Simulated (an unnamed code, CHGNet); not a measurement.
HgI₂ (P4₂/nmc, No. 137): properties by level of theory

```tsv
level (code)	lattice constant a (Å)	c axis length (Å)
CHGNet-r²SCAN	(withheld)	13.772
PBE (unnamed code)	(withheld)	13.930
PBEsol (unnamed code)	4.399	(withheld)
PBE-D3(BJ) (unnamed code)	(withheld)	12.364
r²SCAN-D4 (unnamed code)	4.430	(withheld)
r²SCAN+rVV10 (unnamed code)	4.399	12.469
```

**Question.** Some entries are withheld; supply them.

**Answer.** 
- CHGNet-r²SCAN, lattice constant a (Å): 4.330
- PBE (unnamed code), lattice constant a (Å): 4.513
- PBEsol (unnamed code), c axis length (Å): 12.397
- PBE-D3(BJ) (unnamed code), lattice constant a (Å): 4.412
- r²SCAN-D4 (unnamed code), c axis length (Å): 12.630

Caveats: HgI₂ is layered along c, and the c axis is much longer for CHGNet-r²SCAN and for PBE without a dispersion correction than in the other rows; the relaxation could not lower the start's symmetry, so the cell can be a saddle point above a distorted one (CHGNet-r²SCAN, PBE, PBEsol, PBE-D3(BJ), r²SCAN-D4, r²SCAN+rVV10). The unnamed code's density-functional and Hartree–Fock values are scalar-relativistic unless marked +SOC, with PAW data made under PBE.
